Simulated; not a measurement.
Compare A (`CN(C)C#CO`) with its isomer B (`CC1(O)C=NC1`).

Calculated with an electronic-structure code (gas phase, PBE0-D4/def2-TZVP geometries, no zero-point term in ΔE). CCSD(T)/CBS adds triple-zeta CCSD(T) − MP2 to the extrapolated MP2 energy (def2 sets, frozen cores). Functionals use def2-TZVPP. B3LYP here is the variant with VWN-RPA as its local correlation; programs differ in this. Each species was taken in one conformer, which may not be the lowest.

Which is lower in electronic energy at CCSD(T)/CBS, and by how much? (Best estimate.)

The program gave: B, by 33.4 kcal/mol.

Give E(B) − E(A) in kcal/mol with B3LYP-D4, PBE0-D4, B3LYP, CCSD/def2-TZVPP, PBE-D4, CCSD(T)/def2-TZVPP, HF/def2-TZVPP. (An estimate is asked.)

The calculation gave: B3LYP-D4 -26.8, PBE0-D4 -31.3, B3LYP -25.5, CCSD/def2-TZVPP -33.0, PBE-D4 -29.5, CCSD(T)/def2-TZVPP -33.8, HF/def2-TZVPP -27.9. None reverses the order clearly.

Largest T1 diagnostic: 0.012.

In def2-TZVPP, CCSD(T) changes the Hartree–Fock value by −5.8 kcal/mol (the triples alone add −0.7 kcal/mol) and MP2 changes it by −4.0 kcal/mol. The D4 term adds −1.3 kcal/mol with B3LYP and −0.6 kcal/mol with PBE0; it sums over pairs of atoms, weighted by their polarisabilities, and B3LYP, whose exchange is more repulsive, gets the larger term.

Wall-clock times of runs on species here (13 atoms): PBE-D4/def2-TZVPP single point (2 runs), 2.4 to 2.9 s each; PBE0-D4/def2-TZVPP single point (2 runs), 3.1 to 3.4 s each; PBE0-D4/def2-TZVP relaxation (2 runs), 26 to 31 s each; CCSD(T)/def2-TZVPP single point (2 runs), 3.1 to 5.1 min each. They ran on 4 threads of Arm Neoverse V2 or Intel Xeon Platinum 8488C. The hosts were shared, and the program was a development build.
